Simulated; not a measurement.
Which method gave which barrier?

Saddle point of CH$_{4}$O$_{4}$, closed shell (CH₂O₃ ([O][C]([OH])[OH]) + H₂O → CH₂O₃ ([O][C]([OH])[OH]) + H₂O; bonds formed: H1–O7, O5–H6; bonds broken: H1–O2, H6–O7), PBE0-D4/def2-TZVP structure:

H1  (0.387, -1.225, -0.187)
O2  (-0.537, -0.677, -0.900)
C3  (-0.663, 0.442, -0.347)
O4  (-1.569, 1.267, -0.853)
O5  (0.012, 0.833, 0.653)
H6  (0.761, -0.176, 0.879)
O7  (1.124, -1.259, 0.693)
H8  (-1.549, 2.072, -0.320)
H9  (2.034, -1.278, 0.383)
(Å)

Computed with an electronic-structure code (basis: def2-TZVPP, with def2-QZVPP for the basis limit); correlated methods freeze the cores. B3LYP uses VWN-RPA correlation. Extrapolation: Hartree–Fock as exp(−7.88 √X), correlation as X^−2.97. Four methods, as single points on the PBE0-D4 structures, gave these electronic barriers from the start structure: 6.7, 55.4, 69.8, 105.9 kJ/mol.

(1) The methods were, in alphabetical order, B3LYP-D4, BHLYP-D4, HF, SPW92. Which gave which? (Judge from chemistry; the calculation decides.)

T1 diagnostic: at most 0.015.

## Answers

(1) The calculation gives: SPW92 6.7; B3LYP-D4 55.4; BHLYP-D4 69.8; HF 105.9 kJ/mol. For comparison, CCSD(T) at an estimated basis limit (MP2 extrapolated from triple and quadruple zeta, plus CCSD(T) − MP2 in triple zeta) gives 62.8 kJ/mol.

Labels in which every atom is bracketed show which atoms are joined, not bond orders.

For scale, one of the runs: CCSD(T)/def2-TZVPP, 211 basis functions, launched by `dft run in.yaml --threads 4 --pin off --events-out ev --progress --plain --max-ram 9574MiB`. The run took 2.4 min on 4 CPU threads of an Arm Neoverse N1 (shared host), with 3.4 GiB of host memory at its peak.
